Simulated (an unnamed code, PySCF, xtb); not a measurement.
Potential energy surface of CH2, singlet (an excited state: the ground state is a triplet): symmetric bend, bond length relaxed. Scanned: H-C-H angle. Other coordinates (C-H bond length) were minimised at PBE0/def2-TZVP.

Levels: RMP2/3-21G = restricted MP2 (frozen core)/3-21G run with PySCF; GFN1-xTB (xtb); FCI/cc-pVDZ = full CI/cc-pVDZ, frozen core in the unnamed code.

Energies relative to the lowest point of each profile, in mEh:

```csv
a / °,RMP2/3-21G,GFN1-xTB
173.44,55.0,39.3
154.20,42.0,30.3
147.86,35.4,24.9
139.15,25.4,17.2
133.44,19.0,12.4
122.07,8.0,4.5
109.76,0.9,0.0
101.08,0.0,0.4
91.07,4.1,5.2
77.18,19.7,21.5
67.63,36.9,40.4
60,53.9,60.5
```

Task: Estimate the FCI/cc-pVDZ values at these points.

Result: 173.44: 47.7; 154.20: 40.1; 147.86: 34.9; 139.15: 26.2; 133.44: 20.3; 122.07: 9.6; 109.76: 1.9; 101.08: 0.0; 91.07: 2.2; 77.18: 14.1; 67.63: 28.6; 60: 44.1 (mEh).

The scan ran from 180.0 to 60.0; beyond the range shown the relaxed coordinates jump or full CI changes its symmetry label.
